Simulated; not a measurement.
Nudged elastic band run: AlH5OSi

Input:

```yaml
crystal:
  periodic: [false, false, false]
  atoms:
    - { symbol: Al, position_ang: [0.565007, 0.09358, -0.326905] }
    - { symbol: O, position_ang: [0.117366, -0.180213, 1.293197] }
    - { symbol: Si, position_ang: [-0.35442, -0.505812, 2.842878] }
    - { symbol: H, position_ang: [-1.492771, -1.472614, 2.848771] }
    - { symbol: H, position_ang: [0.77489, -1.097338, 3.620818] }
    - { symbol: H, position_ang: [-0.789152, 0.751618, 3.519632] }
    - { symbol: H, position_ang: [2.101922, 0.248852, -0.656411] }
    - { symbol: H, position_ang: [-0.579042, 0.181227, -1.412681] }
basis:
  gaussian: { orbitals: def2-SVP }
hamiltonian:
  xc: b3lyp
neb:
  order_check: false
  images: 5
  f_tol: 0.05
  max_iterations: 60
  final_atoms:
    - { symbol: Al, position_ang: [-0.04601742, 0.30913503, -0.78622891] }
    - { symbol: O, position_ang: [0.97438464, -0.21751738, 0.83563936] }
    - { symbol: Si, position_ang: [-0.22532407, -0.37149061, 2.1343356] }
    - { symbol: H, position_ang: [-1.1277592, -1.55403616, 2.08382881] }
    - { symbol: H, position_ang: [0.81182561, -0.77406288, 3.17147704] }
    - { symbol: H, position_ang: [-0.79054409, 0.88917449, 2.68725661] }
    - { symbol: H, position_ang: [1.90535386, -0.40161164, 1.03276697] }
    - { symbol: H, position_ang: [-1.15811933, 0.13970916, 0.57022353] }
  initial_path:
    images:
      - { positions_ang: [[0.565007, 0.09358, -0.326905], [0.117366, -0.180213, 1.293197], [-0.35442, -0.505812, 2.842878], [-1.492771, -1.472614, 2.848771], [0.77489, -1.097338, 3.620818], [-0.789152, 0.751618, 3.519632], [2.101922, 0.248852, -0.656411], [-0.579042, 0.181227, -1.412681]] }
      - { positions_ang: [[0.38184107, 0.06225654, -0.21808283], [0.50181833, -0.12164667, 1.37240844], [-0.25461203, -0.47254044, 2.72239677], [-1.32009037, -1.39389726, 2.46896485], [0.6481569, -1.11281475, 3.63332652], [-0.77234777, 0.77203873, 3.31438647], [1.98761248, 0.16365032, -0.35769814], [-0.82857861, 0.12225354, -1.20640307]] }
      - { positions_ang: [[0.19867514, 0.03093309, -0.10926066], [0.88627065, -0.06308033, 1.45161988], [-0.15480405, -0.43926889, 2.60191555], [-1.14740975, -1.31518053, 2.08915869], [0.5214238, -1.1282915, 3.64583503], [-0.75554353, 0.79245945, 3.10914093], [1.87330296, 0.07844863, -0.05898529], [-1.07811521, 0.06328008, -1.00012514]] }
      - { positions_ang: [[0.01550921, -0.00039037, -0.00043849], [1.27072298, -0.004514, 1.53083132], [-0.05499608, -0.40599733, 2.48143432], [-0.97472912, -1.23646379, 1.70935254], [0.3946907, -1.14376826, 3.65834355], [-0.7387393, 0.81288018, 2.9038954], [1.75899344, -0.00675305, 0.23972757], [-1.32765182, 0.00430663, -0.79384721]] }
      - { positions_ang: [[-0.00499967, 0.10278476, -0.26236863], [1.17194353, -0.07551513, 1.29910067], [-0.11177208, -0.39449509, 2.36573475], [-1.02573915, -1.34232125, 1.83417797], [0.53373567, -1.02053313, 3.49605471], [-0.75600756, 0.83831162, 2.83168247], [1.80778025, -0.13837258, 0.50407403], [-1.27114099, 0.0494408, -0.33915697]] }
      - { positions_ang: [[-0.02550854, 0.20595989, -0.52429877], [1.07316408, -0.14651626, 1.06737001], [-0.16854807, -0.38299285, 2.25003517], [-1.07674917, -1.4481787, 1.95900339], [0.67278064, -0.89729801, 3.33376588], [-0.77327583, 0.86374305, 2.75946954], [1.85656705, -0.26999211, 0.7684205], [-1.21463016, 0.09457498, 0.11553328]] }
      - { positions_ang: [[-0.04601742, 0.30913503, -0.78622891], [0.97438464, -0.21751738, 0.83563936], [-0.22532407, -0.37149061, 2.1343356], [-1.1277592, -1.55403616, 2.08382881], [0.81182561, -0.77406288, 3.17147704], [-0.79054409, 0.88917449, 2.68725661], [1.90535386, -0.40161164, 1.03276697], [-1.15811933, 0.13970916, 0.57022353]] }
```

Launched with:

```bash
$ dft run input.yaml --threads 1 --pin off --max-ram 2048MiB --backend cpu --events-out ev --progress --plain --runs-dir out
```

Output, in part (warnings, iteration lines, the closing report on the highest movable image, with atoms numbered from 0):

```
NEB end point (image 0): max|allowed force component| = 1.842e-2 eV/Å (the criterion of neb.relax_end_points is 1.000e-2)
NEB end point (image 6): max|allowed force component| = 2.307e-2 eV/Å (the criterion of neb.relax_end_points is 1.000e-2)
NEB iter   1: max|band force component| = 9.543e0 eV/Å  barrier→ = 5.7159 eV  barrier← = 3.4756 eV  Δτ_max = 0.2000 Å  (161 SCF iters)
NEB iter   2: max|band force component| = 3.735e0 eV/Å  barrier→ = 3.9615 eV  barrier← = 1.7212 eV  Δτ_max = 0.2000 Å  (130 SCF iters)
NEB iter   3: max|band force component| = 1.674e0 eV/Å  barrier→ = 3.2975 eV  barrier← = 1.0572 eV  Δτ_max = 0.2000 Å  (126 SCF iters)
NEB iter   4: max|band force component| = 6.754e-1 eV/Å  barrier→ = 2.8597 eV  barrier← = 0.6194 eV  Δτ_max = 0.2000 Å  (123 SCF iters)
NEB iter   5: max|band force component| = 5.382e-1 eV/Å  barrier→ = 2.6100 eV  barrier← = 0.3696 eV  CI = image 4  Δτ_max = 0.2000 Å  (120 SCF iters)
NEB iter   6: max|band force component| = 1.792e0 eV/Å  barrier→ = 3.1532 eV  barrier← = 0.9128 eV  CI = image 4  Δτ_max = 0.1002 Å  (123 SCF iters)
NEB iter   7: max|band force component| = 1.349e0 eV/Å  barrier→ = 3.2626 eV  barrier← = 1.0223 eV  CI = image 4  Δτ_max = 0.1994 Å  (113 SCF iters)
NEB iter   8: max|band force component| = 7.652e-1 eV/Å  barrier→ = 3.3736 eV  barrier← = 1.1333 eV  CI = image 4  Δτ_max = 0.1989 Å  (125 SCF iters)
NEB iter   9: max|band force component| = 3.989e-1 eV/Å  barrier→ = 3.3207 eV  barrier← = 1.0804 eV  CI = image 4  Δτ_max = 0.2000 Å  (124 SCF iters)
NEB iter  10: max|band force component| = 6.888e-1 eV/Å  barrier→ = 3.2957 eV  barrier← = 1.0554 eV  CI = image 4  Δτ_max = 0.1003 Å  (119 SCF iters)
NEB iter  11: max|band force component| = 2.513e-1 eV/Å  barrier→ = 3.2852 eV  barrier← = 1.0449 eV  CI = image 4  Δτ_max = 0.0804 Å  (116 SCF iters)
NEB iter  12: max|band force component| = 2.026e-1 eV/Å  barrier→ = 3.2727 eV  barrier← = 1.0324 eV  CI = image 4  Δτ_max = 0.1576 Å  (108 SCF iters)
NEB iter  13: max|band force component| = 2.089e-1 eV/Å  barrier→ = 3.2610 eV  barrier← = 1.0207 eV  CI = image 4  Δτ_max = 0.1468 Å  (111 SCF iters)
NEB iter  14: max|band force component| = 1.470e-1 eV/Å  barrier→ = 3.2492 eV  barrier← = 1.0089 eV  CI = image 4  Δτ_max = 0.1964 Å  (115 SCF iters)
NEB iter  15: max|band force component| = 4.015e-1 eV/Å  barrier→ = 3.2418 eV  barrier← = 1.0015 eV  CI = image 4  Δτ_max = 0.1002 Å  (116 SCF iters)
NEB iter  16: max|band force component| = 3.917e-1 eV/Å  barrier→ = 3.2378 eV  barrier← = 0.9974 eV  CI = image 4  Δτ_max = 0.1011 Å  (118 SCF iters)
NEB iter  17: max|band force component| = 2.425e-1 eV/Å  barrier→ = 3.2328 eV  barrier← = 0.9925 eV  CI = image 4  Δτ_max = 0.1007 Å  (112 SCF iters)
NEB iter  18: max|band force component| = 2.012e-1 eV/Å  barrier→ = 3.2322 eV  barrier← = 0.9919 eV  CI = image 4  Δτ_max = 0.0193 Å  (111 SCF iters)
NEB iter  19: max|band force component| = 1.463e-1 eV/Å  barrier→ = 3.2318 eV  barrier← = 0.9915 eV  CI = image 4  Δτ_max = 0.0998 Å  (109 SCF iters)
NEB iter  20: max|band force component| = 1.273e-1 eV/Å  barrier→ = 3.2315 eV  barrier← = 0.9912 eV  CI = image 4  Δτ_max = 0.0232 Å  (110 SCF iters)
NEB iter  21: max|band force component| = 8.063e-2 eV/Å  barrier→ = 3.2312 eV  barrier← = 0.9908 eV  CI = image 4  Δτ_max = 0.0993 Å  (108 SCF iters)
NEB iter  22: max|band force component| = 2.630e-1 eV/Å  barrier→ = 3.2307 eV  barrier← = 0.9904 eV  CI = image 4  Δτ_max = 0.0501 Å  (111 SCF iters)
NEB iter  23: max|band force component| = 6.081e-2 eV/Å  barrier→ = 3.2302 eV  barrier← = 0.9899 eV  CI = image 4  Δτ_max = 0.0703 Å  (109 SCF iters)
NEB iter  24: max|band force component| = 1.312e-1 eV/Å  barrier→ = 3.2296 eV  barrier← = 0.9893 eV  CI = image 4  Δτ_max = 0.0352 Å  (109 SCF iters)
NEB iter  25: max|band force component| = 1.844e-1 eV/Å  barrier→ = 3.2291 eV  barrier← = 0.9887 eV  CI = image 4  Δτ_max = 0.0176 Å  (110 SCF iters)
NEB iter  26: max|band force component| = 1.413e-1 eV/Å  barrier→ = 3.2288 eV  barrier← = 0.9884 eV  CI = image 4  Δτ_max = 0.0176 Å  (108 SCF iters)
NEB iter  27: max|band force component| = 1.342e-1 eV/Å  barrier→ = 3.2285 eV  barrier← = 0.9882 eV  CI = image 4  Δτ_max = 0.0176 Å  (107 SCF iters)
NEB iter  28: max|band force component| = 1.033e-1 eV/Å  barrier→ = 3.2283 eV  barrier← = 0.9880 eV  CI = image 4  Δτ_max = 0.0176 Å  (108 SCF iters)
NEB iter  29: max|band force component| = 5.749e-2 eV/Å  barrier→ = 3.2281 eV  barrier← = 0.9877 eV  CI = image 4  Δτ_max = 0.0351 Å  (109 SCF iters)
NEB iter  30: max|band force component| = 5.448e-2 eV/Å  barrier→ = 3.2279 eV  barrier← = 0.9875 eV  CI = image 4  Δτ_max = 0.0351 Å  (107 SCF iters)
NEB iter  31: max|band force component| = 1.243e-1 eV/Å  barrier→ = 3.2277 eV  barrier← = 0.9873 eV  CI = image 4  Δτ_max = 0.0176 Å  (108 SCF iters)
NEB iter  32: max|band force component| = 1.018e-1 eV/Å  barrier→ = 3.2275 eV  barrier← = 0.9872 eV  CI = image 4  Δτ_max = 0.0176 Å  (108 SCF iters)
NEB iter  33: max|band force component| = 7.543e-2 eV/Å  barrier→ = 3.2274 eV  barrier← = 0.9871 eV  CI = image 4  Δτ_max = 0.0176 Å  (107 SCF iters)
NEB iter  34: max|band force component| = 4.894e-2 eV/Å  barrier→ = 3.2274 eV  barrier← = 0.9870 eV  CI = image 4  Δτ_max = 0.0000 Å  (218 SCF iters)
Total energy: -16596.82769468 eV, -609.9221680456 hartree
Atom 0 at     0.405216     0.150701    -0.762122 Å, force    -0.001373    -0.000231    -0.002835 eV/Å
Atom 1 at     0.286376    -0.360640     1.057513 Å, force     0.004160     0.002429     0.000582 eV/Å
Atom 2 at    -0.120781    -0.500941     2.698214 Å, force    -0.000027    -0.005425    -0.000106 eV/Å
Atom 3 at    -0.633377    -1.872031     2.971099 Å, force    -0.000364    -0.000550    -0.000493 eV/Å
Atom 4 at     1.089639    -0.254553     3.529569 Å, force    -0.001079     0.003605     0.000367 eV/Å
Atom 5 at    -1.171747     0.506117     3.018766 Å, force     0.000983     0.000273     0.000292 eV/Å
Atom 6 at     1.177361    -0.936838     0.335045 Å, force    -0.003006    -0.000964     0.002015 eV/Å
Atom 7 at    -0.688887     1.287485    -1.118786 Å, force     0.000707     0.000863     0.000177 eV/Å
Dipole moment:    -0.063892    -0.015139     0.237448 e Å
```

The forces met the threshold. Neighbouring images differ by up to 2.4 eV, so the band resolves the path poorly. A vibrational analysis at the climbing image gives one clearly imaginary mode, 1483i cm⁻¹: a first-order saddle point. The orbitals stay closed-shell, which can raise the energy where a bond breaks towards radicals; this wasn't checked here.

Final band (atoms are numbered from 1 in the order of the input):

```csv
image,path coordinate (Å),energy (kJ/mol),Al1–H7 (Å),O2–H7 (Å)
0,0.00,0.0,1.58,2.81
1,0.87,0.0,1.58,2.82
2,1.74,0.2,1.58,2.80
3,2.61,81.3,1.56,2.20
4,3.48,311.4,1.73,1.28
5,5.06,227.0,2.61,0.97
6,6.65,216.2,2.76,0.97
```

The run took 6.3 min on 1 thread of Arm Neoverse V1 (shared host), peak memory 0.17 GiB.
